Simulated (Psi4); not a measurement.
# B3LYP/def2-SVPD run of BPH6 (SMILES [BH3-][PH3+]), part 2 of 2

Psi4 1.11. The steps go on from the part before.

### Step 3. The doublet anion: the energy at UB3LYP/def2-SVPD

The input, run.py:

```python
import psi4

psi4.set_memory(1600000000)
psi4.set_num_threads(1)
psi4.set_output_file('run.log', False)

molecule = psi4.geometry("""
-1 2
B
P 1 1.910234
H 1 1.209149 2 103.78266
H 1 1.209077 3 114.50423 2 112.45937
H 1 1.209159 4 114.502 3 -135.11661
H 2 1.408393 1 118.03282 4 -179.98103
H 2 1.408511 6 99.69246 1 129.17104
H 2 1.408497 6 99.69328 7 101.6758
symmetry c1
""")

psi4.set_options({
    'reference': 'uks',
    'puream': True,
    'e_convergence': 1e-09,
    'd_convergence': 1e-08,
    'scf_type': 'pk',
    'dft_radial_points': 99,
    'dft_spherical_points': 590,
    'maxiter': 200,
})

e_tot, wfn = psi4.energy('b3lyp/def2-SVPD', return_wfn=True)
psi4.oeprop(wfn, 'WIBERG_LOWDIN_INDICES', 'QUADRUPOLE', 'MULLIKEN_CHARGES', title='B3LYP')
print('E =', round(e_tot, 9))
```

On the command line:

```console
$ python run.py
```

run.log:

```text
h
    h
    h

    -----------------------------------------------------------------------

    Memory:     1.5 GiB
    Threads:    1
                ecpint, einsums, f̶o̶r̶t̶e̶, gauxc, gcp, g̶d̶m̶a̶, geometric, g̶p̶u̶_̶d̶f̶c̶c̶,
                i̶n̶t̶e̶g̶r̶a̶t̶o̶r̶x̶x̶, i̶p̶i̶, libefp, m̶d̶i̶, m̶p̶2̶d̶, m̶r̶c̶c̶, ooo,
                o̶p̶e̶n̶f̶e̶r̶m̶i̶o̶n̶p̶s̶i̶4̶, pcmsolver, p̶s̶i̶4̶f̶o̶c̶k̶c̶i̶, p̶s̶i̶x̶a̶s̶,
                p̶y̶e̶i̶n̶s̶u̶m̶s̶, r̶e̶s̶p̶, s̶i̶m̶i̶n̶t̶, s̶n̶s̶m̶p̶2̶,
                v̶2̶r̶d̶m̶_̶c̶a̶s̶s̶c̶f̶

   => Loading Basis Set <=

    Name: DEF2-SVPD
    Role: ORBITAL
    Keyword: BASIS

         ---------------------------------------------------------
                                   SCF
                              UKS Reference
                        1 Threads,   1525 MiB Core
         ---------------------------------------------------------

  ==> Geometry <==

    Molecular point group: c1
    Full point group: C1

    Geometry (in Angstrom), charge = -1, multiplicity = 2:

       Center              X                  Y                   Z               Mass
    ------------   -----------------  -----------------  -----------------  -----------------
         B           -0.000012204037    -0.000013390931    -1.375668397791    11.009305360000
         P           -0.000012204037    -0.000013390931     0.534565602209    30.973761998420
         H           -0.000012204037     1.174319886921    -1.663735502355     1.007825032230
         H           -1.016740799915    -0.587183035159    -1.664393116422     1.007825032230
         H            1.017112756991    -0.586946543232    -1.663820745802     1.007825032230
         H            1.076314652837     0.622050072253     1.196478275749     1.007825032230
         H            0.000527858559    -1.242921489312     1.197198535614     1.007825032230
         H           -1.076693879665     0.621238935867     1.196884192332     1.007825032230

  Running in c1 symmetry.

  Rotational constants: A =      1.90682  B =      0.36014  C =      0.36014 [cm^-1]
  Rotational constants: A =  57165.04201  B =  10796.70654  C =  10796.69347 [MHz]
  Nuclear repulsion =   59.544512680838281

  Charge       = -1
  Multiplicity = 2
  Electrons    = 27
  Nalpha       = 14
  Nbeta        = 13

  ==> Algorithm <==

  SCF Algorithm Type is PK.
  DIIS enabled.
  MOM disabled.
  Fractional occupation disabled.
  Guess Type is SAD.
  Energy threshold   = 1.00e-09
  Density threshold  = 1.00e-08
  Integral threshold = 1.00e-12

  ==> Primary Basis <==

  Basis Set: DEF2-SVPD
    Blend: DEF2-SVPD
    Number of shells: 42
    Number of basis functions: 92
    Number of Cartesian functions: 96
    Spherical Harmonics?: true
    Max angular momentum: 2

  ==> DFT Potential <==

   => LibXC <=

    Version 7.1.2

   => Composite Functional: B3LYP <=

    B3LYP Hyb-GGA Exchange-Correlation Functional

    Deriv               =              1
    GGA                 =           TRUE
    Meta                =          FALSE

    Exchange Hybrid     =           TRUE
    MP2 Hybrid          =          FALSE

   => Exchange Functionals <=

    0.0800   Slater exchange
    0.7200         Becke 88

   => Exact (HF) Exchange <=

    0.2000               HF

   => Correlation Functionals <=

    0.1900   Vosko, Wilk & Nusair (VWN5_RPA)
    0.8100   Lee, Yang & Parr

   => LibXC Density Thresholds  <==

    XC_HYB_GGA_XC_B3LYP:  1.00E-15

   => Molecular Quadrature <=

    Radial Scheme          =       TREUTLER
    Pruning Scheme         =           NONE
    Nuclear Scheme         =       TREUTLER

    Blocking Scheme        =         OCTREE
    BS radius alpha        =              1
    Pruning alpha          =              1
    Radial Points          =             99
    Spherical Points       =            590
    Total Points           =         447144
    Total Blocks           =           3175
    Max Points             =            256
    Max Functions          =             92
    Weights Tolerance      =       1.00E-15

  ==> Integral Setup <==

  Using in-core PK algorithm.
   Calculation information:
      Number of atoms:                   8
      Number of AO shells:              42
      Number of primitives:             70
      Number of atomic orbitals:        96
      Number of basis functions:        92

      Integral cutoff                 1.00e-12
      Number of threads:                 1

  Performing in-core PK
  Using 18305562 doubles for integral storage.
  We computed 406923 shell quartets total.
  Whereas there are 408156 unique shell quartets.

  ==> DiskJK: Disk-Based J/K Matrices <==

    J tasked:                  Yes
    K tasked:                  Yes
    wK tasked:                  No
    Memory [MiB]:              546
    Schwarz Cutoff:          1E-12

  Cached 50.0% of DFT collocation blocks in 0.556 [GiB].

  Minimum eigenvalue in the overlap matrix is 3.2457263803E-04.
  Reciprocal condition number of the overlap matrix is 3.8860826981E-05.
    Using symmetric orthogonalization.

  ==> Pre-Iterations <==

  SCF Guess: Superposition of Atomic Densities via on-the-fly atomic UHF (no occupation information).

   -------------------------
    Irrep   Nso     Nmo
   -------------------------
     A         92      92
   -------------------------
    Total      92      92
   -------------------------

  ==> Iterations <==

                        Total Energy        Delta E     RMS |[F,P]|

   @UKS iter SAD:  -369.32891509265659   -3.69329e+02   0.00000e+00
   @UKS iter   1:  -369.20484534611620    1.24070e-01   7.51056e-03 DIIS/ADIIS
   @UKS iter   2:  -368.84856120719940    3.56284e-01   1.02199e-02 DIIS/ADIIS
   @UKS iter   3:  -369.63353433571103   -7.84973e-01   8.83296e-04 DIIS/ADIIS
   @UKS iter   4:  -369.63802184594010   -4.48751e-03   4.21407e-04 DIIS/ADIIS
   @UKS iter   5:  -369.63971376953663   -1.69192e-03   1.12202e-04 DIIS/ADIIS
   @UKS iter   6:  -369.63987246606604   -1.58697e-04   4.55733e-05 DIIS
   @UKS iter   7:  -369.63993201153812   -5.95455e-05   1.74131e-05 DIIS
   @UKS iter   8:  -369.63995583466078   -2.38231e-05   7.53918e-06 DIIS
   @UKS iter   9:  -369.63995958177804   -3.74712e-06   2.80449e-06 DIIS
   @UKS iter  10:  -369.63995988325075   -3.01473e-07   7.11957e-07 DIIS
   @UKS iter  11:  -369.63995991291841   -2.96677e-08   7.51514e-08 DIIS
   @UKS iter  12:  -369.63995991301948   -1.01068e-10   2.07476e-08 DIIS
   @UKS iter  13:  -369.63995991302932   -9.83391e-12   5.29922e-09 DIIS
  Energy and wave function converged.

  ==> Post-Iterations <==

   Electrons on quadrature grid:
      Nalpha   =   13.9999991772 ; deviation = -8.228e-07
      Nbeta    =   13.0000000585 ; deviation = 5.849e-08
      Ntotal   =   26.9999992357 ; deviation = -7.643e-07

   @Spin Contamination Metric:   4.931082266E-04
   @S^2 Expected:                7.500000000E-01
   @S^2 Observed:                7.504931082E-01
   @S   Expected:                5.000000000E-01
   @S   Observed:                5.000000000E-01

    Orbital Energies [Eh]
    ---------------------

    Alpha Occupied:

       1A    -76.930708     2A     -6.533926     3A     -6.426100
       4A     -4.591895     5A     -4.591895     6A     -4.588095
       7A     -0.526381     8A     -0.339252     9A     -0.261367
      10A     -0.261348    11A     -0.158117    12A     -0.148168
      13A     -0.148159    14A      0.099436

    Alpha Virtual:

      15A      0.151355    16A      0.173303    17A      0.173307
      18A      0.222326    19A      0.222399    20A      0.222414
      21A      0.249291    22A      0.249303    23A      0.260512
      24A      0.271810    25A      0.271819    26A      0.301878
      27A      0.301886    28A      0.336005    29A      0.363731
      30A      0.401048    31A      0.401749    32A      0.401770
      33A      0.414376    34A      0.430050    35A      0.430069
      36A      0.449903    37A      0.462203    38A      0.462219
      39A      0.476314    40A      0.494078    41A      0.494103
      42A      0.506281    43A      0.549084    44A      0.549092
      45A      0.569646    46A      0.599821    47A      0.627484
      48A      0.627523    49A      0.637107    50A      0.637132
      51A      0.651970    52A      0.785292    53A      0.785301
      54A      0.791389    55A      0.845134    56A      0.845176
      57A      0.861443    58A      0.944503    59A      0.950581
      60A      0.950610    61A      1.028074    62A      1.061987
      63A      1.061999    64A      1.170437    65A      1.170486
      66A      1.200345    67A      1.253069    68A      1.253176
      69A      1.324017    70A      1.419361    71A      1.419406
      72A      1.700679    73A      1.712609    74A      1.712629
      75A      1.807670    76A      1.807702    77A      1.808088
      78A      1.814996    79A      1.952469    80A      1.952501
      81A      2.009817    82A      2.112649    83A      2.128902
      84A      2.129070    85A      2.341936    86A      2.385733
      87A      2.385773    88A      2.475624    89A      2.475655
      90A      2.743994    91A      2.812491    92A      2.812547

    Beta Occupied:

       1A    -76.929517     2A     -6.533166     3A     -6.424419
       4A     -4.590851     5A     -4.590851     6A     -4.586035
       7A     -0.521047     8A     -0.336477     9A     -0.258125
      10A     -0.258108    11A     -0.155120    12A     -0.147361
      13A     -0.147352

    Beta Virtual:

      14A      0.140621    15A      0.156983    16A      0.180774
      17A      0.180777    18A      0.226606    19A      0.226966
      20A      0.226981    21A      0.263388    22A      0.263498
      23A      0.263507    24A      0.272550    25A      0.272557
      26A      0.304986    27A      0.304992    28A      0.341271
      29A      0.370349    30A      0.405421    31A      0.407716
      32A      0.407739    33A      0.423523    34A      0.434087
      35A      0.434106    36A      0.458656    37A      0.467263
      38A      0.467279    39A      0.482442    40A      0.499086
      41A      0.499107    42A      0.507455    43A      0.553710
      44A      0.553719    45A      0.573650    46A      0.601759
      47A      0.630450    48A      0.630485    49A      0.640109
      50A      0.640134    51A      0.653147    52A      0.785860
      53A      0.785870    54A      0.793682    55A      0.850708
      56A      0.850748    57A      0.864122    58A      0.947335
      59A      0.953205    60A      0.953234    61A      1.031720
      62A      1.065238    63A      1.065250    64A      1.172937
      65A      1.172985    66A      1.205031    67A      1.256004
      68A      1.256114    69A      1.328270    70A      1.422005
      71A      1.422051    72A      1.702866    73A      1.713354
      74A      1.713373    75A      1.807889    76A      1.810140
      77A      1.810173    78A      1.817193    79A      1.954067
      80A      1.954101    81A      2.012175    82A      2.114164
      83A      2.129473    84A      2.129642    85A      2.347667
      86A      2.387321    87A      2.387358    88A      2.479087
      89A      2.479121    90A      2.744555    91A      2.812890
      92A      2.812946

    Final Occupation by Irrep:
              A
    DOCC [    13 ]
    SOCC [     1 ]
    NA   [    14 ]
    NB   [    13 ]

  @UKS Final Energy:  -369.63995991302932

   => Energetics <=

    Nuclear Repulsion Energy =             59.5445126808382810
    One-Electron Energy =                -630.4136933119351625
    Two-Electron Energy =                 225.1557287670162282
    DFT Exchange-Correlation Energy =     -23.9265080489486408
    Empirical Dispersion Energy =           0.0000000000000000
    VV10 Nonlocal Energy =                  0.0000000000000000
    Total Energy =                       -369.6399599130293154

  UHF NO Occupations:
  HONO-2 :   12  A 1.9999340
  HONO-1 :   13  A 1.9999246
  HONO-0 :   14  A 1.0000000
  LUNO+0 :   15  A 0.0000754
  LUNO+1 :   16  A 0.0000660
  LUNO+2 :   17  A 0.0000660
  LUNO+3 :   18  A 0.0000283

Computation Completed

Properties will be evaluated at   0.000000,   0.000000,   0.000000 [a0]

Properties computed using the SCF density matrix

 Multipole Moments:

 ------------------------------------------------------------------------------------
     Multipole            Electronic (a.u.)      Nuclear  (a.u.)        Total (a.u.)
 ------------------------------------------------------------------------------------

 L = 1.  Multiply by 2.5417464519 to convert [e a0] to [Debye]
 Dipole X            :         -0.0003970            0.0004995            0.0001024
 Dipole Y            :         -0.0004591            0.0005480            0.0000889
 Dipole Z            :          1.7542868           -0.4936840            1.2606028
 Magnitude           :                                                    1.2606028

 ------------------------------------------------------------------------------------

	total time  =         31 seconds =       0.52 minutes

Properties will be evaluated at   0.000000,   0.000000,   0.000000 [a0]

Properties computed using the B3LYP density matrix

 Multipole Moments:

 ------------------------------------------------------------------------------------
     Multipole            Electronic (a.u.)      Nuclear  (a.u.)        Total (a.u.)
 ------------------------------------------------------------------------------------

 L = 1.  Multiply by 2.5417464519 to convert [e a0] to [Debye]
 Dipole X            :         -0.0003970            0.0004995            0.0001024
 Dipole Y            :         -0.0004591            0.0005480            0.0000889
 Dipole Z            :          1.7542868           -0.4936840            1.2606028
 Magnitude           :                                                    1.2606028

 L = 2.  Multiply by 1.3450342976 to convert [e a0^2] to [Debye ang]
 Quadrupole XX       :        -45.9641201           15.6627026          -30.3014175
 Quadrupole XY       :         -0.0001442           -0.0000387           -0.0001829
 Quadrupole XZ       :          0.0014339           -0.0010333            0.0004006
 Quadrupole YY       :        -45.9637322           15.6628878          -30.3008444
 Quadrupole YZ       :          0.0006934           -0.0003537            0.0003397
 Quadrupole ZZ       :       -126.8640375           94.1069129          -32.7571247
 Traceless XX        :         26.9665099          -26.1481318            0.8183780
 Traceless YY        :         26.9668978          -26.1479466            0.8189511
 Traceless ZZ        :        -53.9334076           52.2960784           -1.6373292

 ------------------------------------------------------------------------------------
  Mulliken Charges: (a.u.)
   Center  Symbol    Alpha    Beta     Spin     Total
       1     B     3.25015  3.29234 -0.04219 -1.54249
       2     P     8.72387  7.61229  1.11158 -1.33616
       3     H     0.38206  0.31529  0.06677  0.30265
       4     H     0.38199  0.31523  0.06676  0.30279
       5     H     0.38205  0.31529  0.06676  0.30265
       6     H     0.29341  0.38320 -0.08979  0.32339
       7     H     0.29319  0.38318 -0.08999  0.32363
       8     H     0.29329  0.38318 -0.08990  0.32353

   Total alpha = 14.00000, Total beta = 13.00000, Total charge = -1.00000

  Wiberg Bond Indices using Orthogonal Lowdin Orbitals:

  Total Bond Index:
  Irrep: 1 Size: 8 x 8

                 1                   2                   3                   4                   5

    1     0.00000000000000     1.33123113239340     0.90344820175819     0.90355796930984     0.90346556436617
    2     1.33123113239340     0.00000000000000     0.21789571118384     0.21777011973847     0.21787479254348
    3     0.90344820175819     0.21789571118384     0.00000000000000     0.16190338153652     0.16188886115701
    4     0.90355796930984     0.21777011973847     0.16190338153652     0.00000000000000     0.16190876107371
    5     0.90346556436617     0.21787479254348     0.16188886115701     0.16190876107371     0.00000000000000
    6     0.20329083432165     1.05025521301367     0.01258559224240     0.01928255298618     0.01258028855068
    7     0.20324629830684     1.05024427176591     0.01929557986977     0.01256172188580     0.01257440063518
    8     0.20326218884280     1.05023115160281     0.01257633699928     0.01256785193634     0.01929439194446

                 6                   7                   8

    1     0.20329083432165     0.20324629830684     0.20326218884280
    2     1.05025521301367     1.05024427176591     1.05023115160281
    3     0.01258559224240     0.01929557986977     0.01257633699928
    4     0.01928255298618     0.01256172188580     0.01256785193634
    5     0.01258028855068     0.01257440063518     0.01929439194446
    6     0.00000000000000     0.16006450883452     0.16005987565381
    7     0.16006450883452     0.00000000000000     0.16006153419958
    8     0.16005987565381     0.16006153419958     0.00000000000000

  Alpha Contribution:
  Irrep: 1 Size: 8 x 8

                 1                   2                   3                   4                   5

    1     0.00000000000000     0.75868204569272     0.45426465455371     0.45431827914006     0.45427307609695
    2     0.75868204569272     0.00000000000000     0.11455073458078     0.11448758405917     0.11454043628648
    3     0.45426465455371     0.11455073458078     0.00000000000000     0.08307587891182     0.08306817711990
    4     0.45431827914006     0.11448758405917     0.08307587891182     0.00000000000000     0.08307878019663
    5     0.45427307609695     0.11454043628648     0.08306817711990     0.08307878019663     0.00000000000000
    6     0.13525082487073     0.55095073647006     0.00847693236710     0.01125107650657     0.00847380386239
    7     0.13522916811640     0.55094307163331     0.01125887654470     0.00846252484246     0.00847034958644
    8     0.13523661455249     0.55093567003565     0.00847155608522     0.00846593918966     0.01125793685340

                 6                   7                   8

    1     0.13525082487073     0.13522916811640     0.13523661455249
    2     0.55095073647006     0.55094307163331     0.55093567003565
    3     0.00847693236710     0.01125887654470     0.00847155608522
    4     0.01125107650657     0.00846252484246     0.00846593918966
    5     0.00847380386239     0.00847034958644     0.01125793685340
    6     0.00000000000000     0.09321302013672     0.09321019364769
    7     0.09321302013672     0.00000000000000     0.09321097300599
    8     0.09321019364769     0.09321097300599     0.00000000000000

  Beta Contribution:
  Irrep: 1 Size: 8 x 8

                 1                   2                   3                   4                   5

    1     0.00000000000000     0.57254908670067     0.44918354720448     0.44923969016978     0.44919248826922
    2     0.57254908670067     0.00000000000000     0.10334497660306     0.10328253567930     0.10333435625700
    3     0.44918354720448     0.10334497660306     0.00000000000000     0.07882750262471     0.07882068403711
    4     0.44923969016978     0.10328253567930     0.07882750262471     0.00000000000000     0.07882998087708
    5     0.44919248826922     0.10333435625700     0.07882068403711     0.07882998087708     0.00000000000000
    6     0.06804000945092     0.49930447654361     0.00410865987530     0.00803147647961     0.00410648468828
    7     0.06801713019044     0.49930120013259     0.00803670332508     0.00409919704334     0.00410405104874
    8     0.06802557429031     0.49929548156716     0.00410478091405     0.00410191274668     0.00803645509106

                 6                   7                   8

    1     0.06804000945092     0.06801713019044     0.06802557429031
    2     0.49930447654361     0.49930120013259     0.49929548156716
    3     0.00410865987530     0.00803670332508     0.00410478091405
    4     0.00803147647961     0.00409919704334     0.00410191274668
    5     0.00410648468828     0.00410405104874     0.00803645509106
    6     0.00000000000000     0.06685148869780     0.06684968200612
    7     0.06685148869780     0.00000000000000     0.06685056119359
    8     0.06684968200612     0.06685056119359     0.00000000000000

  Atomic Valences:

 #  #
 Irrep: 1
      1:    4.651502189298887
      2:    5.135502392241586
      3:    1.489593664747020
      4:    1.489552358466872
      5:    1.489587060270696
      6:    1.618118865602914
      7:    1.618048315497609
      8:    1.618053331179082
```

The script printed:

```text
E = -369.639959913
```

It took 32 s on 1 thread of AMD EPYC 7R43 (Zen 3), shared host; peak memory 0.94 GiB.

### Step 4. Outcome

The summary covers parts 1 to 2.

At B3LYP/def2-SVPD:

| quantity | value |
| --- | --- |
| singlet BPH6: total energy | -369.68700 Eh |
| singlet BPH6: dipole moment | 4.04 D |
| singlet BPH6: HOMO energy | -8.39 eV |
| singlet BPH6: LUMO energy | -0.20 eV |
| singlet BPH6: HOMO–LUMO gap | 8.19 eV |
| singlet BPH6: largest force on an atom | 0.231 eV/Å |
| doublet anion: total energy | -369.63996 Eh |
| doublet anion: HOMO energy (highest over α and β) | 2.71 eV |
| doublet anion: LUMO energy (lowest over α and β) | 3.83 eV |
| doublet anion: ⟨S²⟩ | 0.750 |
| vertical electron affinity (to the doublet anion) | -1.280 eV |

In words: The anion lies 1.28 eV (30 kcal/mol) above the neutral: the electron isn't bound at this level, and such a value depends on the basis. Mulliken charges (singlet BPH6) run from -1.39 on B1 to +0.34 on H4; in a basis this large or diffuse they mean little. The HOMO (doublet anion) lies at positive energy, 2.71 eV; only total energies tell whether the electron is bound.
